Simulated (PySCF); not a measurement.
Broadened absorption spectrum of C4H11N

C₄H₁₁N.
InChI=1S/C4H11N/c1-3-4-5-2/h5H,3-4H2,1-2H3

Level of theory: TDDFT PBE0/def2-SVPD, vertical, gas phase, core orbitals frozen in the response in PySCF. The structure is a single GFN2-xTB conformer in the gas phase; no vibrational or solvent corrections. Torsions of this conformer, `[CH3:1][CH2:2][CH2:3][NH:4][CH3:5]`: C1–C2–C3–N4 174°, C2–C3–N4–C5 178°.

Computed states:

```tsv
state	E (eV)	f
S1	5.92	0.0036
S2	6.54	0.0067
S3	6.67	0.029
S4	7.29	0.015
S5	7.48	0.066
S6	7.92	0.015
S7	8.26	0.0095
S8	8.62	0.037
```

Broadening: Gaussians 0.4 eV wide at half height, area fixed by f = 4.319×10⁻⁹ ∫ε dν̃. The cross-section is σ = 3.8235×10⁻²¹ ε cm², given in Mb (10⁻¹⁸ cm²). The width is an assumption, not a result. The curve ends short of the highest state used, and states not computed would add to its high-energy end.

Q: Give the broadened spectrum and its maxima.

A: 
λ (nm), σ (Mb) and a bar:
```
    154.5       4.28 #######
    157.9       5.27 #########
    161.3       9.96 ################
    164.7      18.17 ##############################
    168.1      17.51 #############################
    171.6       9.06 ###############
    175.0       3.32 #####
    178.4       2.64 ####
    181.8       5.58 #########
    185.2       8.49 ##############
    188.6       7.99 #############
    192.0       4.89 ########
    195.4       2.09 ###
    198.9       0.77 #
    202.3       0.57 #
    205.7       0.78 #
    209.1       0.92 ##
    212.5       0.80 #
    215.9       0.53 #
    219.3       0.26 
    222.7       0.10 
    226.2       0.03 
    229.6       0.01 
    233.0       0.00
```

Maxima: 209 nm (5.92 eV), ε about 240, made up of S1 (100%); 186 nm (6.65 eV), ε about 2300, made up of S2 (16%) and S3 (84%); 166 nm (7.46 eV), ε about 5100, made up of S4 (12%) and S5 (87%) (ε in L mol⁻¹ cm⁻¹; maxima over ε = 5, shares over 10%).

Q: What would ε be at 7.46 eV, the highest of these maxima, with half the width (0.2 eV)?

A: About 8940 L mol⁻¹ cm⁻¹ against 5070, a factor of about 1.8; a lone state at its own centre would give exactly 2.

Q: On this curve, what absorbance would a 10⁻⁴ mol/L sample give at 193 nm over a 1 cm path?

A: 193 nm is 6.424 eV, where ε is about 1000 L mol⁻¹ cm⁻¹, so A = ε c l ≈ 0.1 (Beer–Lambert, with the gas-phase spectrum and the assumed width).

Q: Coming from long wavelengths, where does ε first pass 100 L mol⁻¹ cm⁻¹?

A: At about 218 nm (5.70 eV), 0.22 eV below S1.

On x86-64 server, one thread, shared host, this took 17 s wall.
